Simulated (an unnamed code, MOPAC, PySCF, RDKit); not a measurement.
H2S (SMILES S) and H2S (SMILES S) are pulled apart as rigid monomers along the line of their centres of mass, from the B3LYP-D3(BJ)/def2-TZVP minimum. Starting geometry (charge 0, multiplicity 1):
```xyz
6

S     -0.5316    -0.1702    -0.0467
H      0.1357     0.9816    -0.2242
H      0.5117    -0.9104    -0.4554
S      1.0880    -0.4454     3.6556
H      0.4341    -0.3537     2.4810
H      0.0074    -0.9232     4.2928
```

Interaction energies with rigid monomers; basis-set methods are counterpoise corrected unless marked otherwise.

Cores are frozen in the correlated methods. The state that AM1, PM7 reach isn't checked; PM7 holds dispersion and hydrogen-bond terms.

Run with the unnamed code with Gaussian orbitals; MOPAC for AM1, PM7 (differences of heats of formation); PySCF for the dispersion terms; RDKit for the force fields. Each number belongs to the level named beside it.

```tsv
S1···H5 (Å)	MMFF94 (kcal/mol)	AM1 (kcal/mol)	PM7 (kcal/mol)	PBE-D4/def2-TZVPPD (kcal/mol)	CCSD(T)/aug-cc-pV(D+d)Z (kcal/mol)
2.44	-0.82	?	0.34	?	0.01
2.71	-1.01	-1.65	-0.71	-2.40	-1.13
3.12	-0.84	-0.96	-1.10	-1.91	-1.31
3.80	-0.48	-0.54	-0.83	-1.00	-0.80
4.88	-0.21	-0.28	-0.35	-0.33	-0.30
```

### Question
Fill in the missing entries.

### Answer

- 2.44, AM1 (kcal/mol): -2.21
- 2.44, PBE-D4/def2-TZVPPD (kcal/mol): -2.14
